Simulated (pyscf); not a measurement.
PySCF, gas phase, ωB97X-D3(BJ)/def2-SVP geometries.

**Question.** HS–Ag + SiH₄ → AgH + H₃Si–SH
Surface: singlet. Broken: Ag–S, H–Si. Formed: Ag–H, S–Si. Give ΔE‡ and ΔE from ωB97M-D3(BJ)/def2-TZVP, relative to the separated reactants.

**Answer.** ΔE‡ = 14.3 kcal/mol, ΔE = +6.8 kcal/mol. Zero-point energy shifts the barrier by +0.9 kcal/mol. It is a four-centre exchange, with an imaginary mode of 150i cm⁻¹. On the reactant side the descent ends in an adduct with a Ag–Si, Ag–H contact, 17.4 kcal/mol under the separated species and 26.2 kcal/mol under the saddle at ωB97X-D3(BJ)/def2-TZVP. On the product side the descent ends in an adduct with a Ag–S contact, 23.6 kcal/mol under the separated species and 24.2 kcal/mol under the saddle at ωB97X-D3(BJ)/def2-TZVP. What is counted as formed (Ag–H) is already present as a longer contact in the reactant adduct; forming that adduct is a step of its own. What is counted as broken (Ag–S) persists as a longer contact in the product adduct; parting that adduct is a step of its own. At ωB97X-D3(BJ)/def2-TZVP the barrier from the zero used here is 8.8 kcal/mol. One saddle was located; it need not be the lowest between these sides. Elements past Kr carry the def2 core potentials, without spin-orbit coupling.
